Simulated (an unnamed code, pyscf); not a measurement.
H₂N–SiH₃ (SMILES N[SiH3]) -> H₂N–SiH₃ (SMILES N[SiH3]), a concerted two-bond exchange on the singlet surface: H–N, H–Si broken, H–N, H–Si formed. PySCF, gas phase, ωB97X-D3(BJ)/def2-SVP geometries. Wave-function energies: unnamed code, frozen core, RHF or UHF references. In kcal/mol, from the reactant's lowest minimum found. Reactant and product are the same molecule, so the reaction energy is zero at every level.

| level | barrier | reaction energy |
|---|---|---|
| ωB97M-D3(BJ)/def2-TZVP | 137.53 | 0.00 |
| B3LYP-D3(BJ)/def2-TZVP | 133.02 | 0.00 |
| CCSD(T)/cc-pV(D+d)Z | 135.25 | 0.00 |
| CCSDT(Q)/cc-pV(D+d)Z | … | 0.00 |
| CCSD(T)/cc-pV(T+d)Z | 136.78 | 0.00 |
| CCSD(T)/cc-pV(Q+d)Z | … | 0.00 |

Question: Fill in the missing entries.

Answer: 
- CCSDT(Q)/cc-pV(D+d)Z, barrier: 134.17
- CCSD(T)/cc-pV(Q+d)Z, barrier: 137.35

In cc-pV(D+d)Z, going from CCSD(T) to CCSDT(Q) shifts the barrier by -1.08 and the reaction energy by 0.00 kcal/mol. With HF in the quadruple-zeta basis and the correlation energy extrapolated as X⁻³ from X = 3, 4, CCSD(T) gives 137.50 and 0.00; adding the double-zeta shift gives ΔE‡ = 136.42 and ΔE = 0.00 kcal/mol, without core correlation, relativity or geometry relaxation at these levels. The same reactants have a lower exit, to H₂N–SiH: [singlet] + H₂ (barrier +63.45 kcal/mol at ωB97M-D3(BJ), against +137.53 kcal/mol here). One saddle was located; it need not be the lowest between these sides. One closed-shell reference is unstable to symmetry breaking; treat the single-reference values with care. The largest closed-shell T1 diagnostic is 0.034, which may signal static correlation.
